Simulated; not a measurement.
One elementary step

Start structure (CH₅AlO, singlet), relaxed at PBE0-D4/def2-TZVP:

Al1  (-0.682, 0.588, 0.003)
C2  (1.071, -0.177, -0.373)
H3  (-1.164, 2.010, -0.492)
O4  (-1.833, -0.263, 0.919)
H5  (1.613, -0.406, 0.550)
H6  (0.984, -1.118, -0.927)
H7  (1.695, 0.498, -0.965)
H8  (-1.683, -1.133, 1.284)
(Å)

The step: CH₅AlO ([CH3][AlH][OH]) → AlHO ([OH][Al]) + CH₄; bonds formed: C2–H3; bonds broken: Al1–C2, Al1–H3. Computed with an electronic-structure code (basis: def2-TZVPP and def2-QZVPP); correlated methods freeze the cores. Extrapolation: Hartree–Fock as exp(−7.88 √X), correlation as X^−2.97. Energies below are by CCSD(T) at an estimated basis limit (MP2 extrapolated from triple and quadruple zeta, plus CCSD(T) − MP2 in triple zeta).

(1) What are the electronic barrier and the energy of the step, from the start structure to the end structure? (To be estimated.)

No T1 diagnostic of these runs exceeds 0.019. The restricted Hartree–Fock reference is unstable towards an unrestricted one at one or more of these structures. A large double-excitation amplitude points to some diradical character; no triplet was computed. The start structure is not quite a true minimum (one mode of 28i cm⁻¹).

## Answers

(1) The calculation gives: Barrier 82.21 kcal/mol; step energy 11.96 kcal/mol (uphill); reverse barrier, their difference, 70.25 kcal/mol. Barrier and step energy count from the start structure, the reverse barrier from the end structure.

The saddle point: One imaginary mode of 1430i cm⁻¹.
| pair | start (Å) | saddle (Å) | end (Å) |
| --- | --- | --- | --- |
| C2–H3 | 3.13 | 1.75 | 1.09 |
| Al1–C2 | 1.95 | 2.20 | 3.83 |
| Al1–H3 | 1.58 | 1.57 | 3.52 |

Zero-point energy (harmonic, PBE0-D4): ZPE is 34.89 kcal/mol at the start and 33.08 kcal/mol at the saddle, so the barrier goes from 82.21 to 80.40 kcal/mol.

Labels in which every atom is bracketed show which atoms are joined, not bond orders.

For scale, one of the runs: CCSD(T)/def2-TZVPP, 174 basis functions, launched by `dft run in.yaml --threads 2 --pin off --events-out ev --progress --plain --max-ram 4352MiB`. Hardware: 2 CPU threads of an Arm Neoverse V1, shared host. Wall time 26 s; peak host memory 1.5 GiB.
